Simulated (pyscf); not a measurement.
H₃C–N(CH₃)–Ti(NH₂)(NH₂)–N(CH₃)–CH₃ (SMILES C[N](C)[Ti]([NH2])([NH2])[N](C)C) → H₃C–N(CH₃)–Ti(=NH)–N(CH₃)–CH₃ (SMILES C[N](C)[Ti](=[NH])[N](C)C) + NH₃ (SMILES N) (elimination; singlet surface; N–Ti, H–N broken, H–N formed). Optimised with ωB97X-D3(BJ)/def2-SVP in PySCF. Energies in kJ/mol from the reactant's lowest minimum found.

```
level                   barrier  reaction energy
----------------------  -------  ---------------
r²SCAN/def2-TZVP          147.4           +216.3
B3LYP-D3(BJ)/def2-TZVP    158.9           +217.0
PBE0-D3(BJ)/def2-TZVP     150.4           +218.0
M06-2X/def2-TZVP          162.3           +234.1
ωB97M-D3(BJ)/def2-TZVP    160.5           +211.6
HF/def2-TZVP              217.1           +222.3
```

On the product side the descent ends in an adduct with a N–Ti contact, 147.5 kJ/mol under the separated species and 85.7 kJ/mol under the saddle at ωB97X-D3(BJ)/def2-TZVP. At r²SCAN, B3LYP-D3(BJ), PBE0-D3(BJ), M06-2X, ωB97M-D3(BJ)/def2-TZVP, HF the saddle lies under the separated products, which points to a path from their complex (located at ωB97X-D3(BJ) alone), and parting the products costs more than the saddle. What is counted as broken (N–Ti) persists as a longer contact in the product adduct; parting that adduct is a step of its own. At the saddle there is also a short H–Ti contact that neither side keeps. H₃C–N(CH₃)–Ti(=NH)–N(CH₃)–CH₃ lies 78.2 kJ/mol over its isomer H₃C–CH₂–N(CH₂–CH₃)–Ti(=NH)–NH₂ (electronic energy, ωB97M-D3(BJ)/def2-TZVP). This is the saddle that the search found; another between the same sides may lie lower.
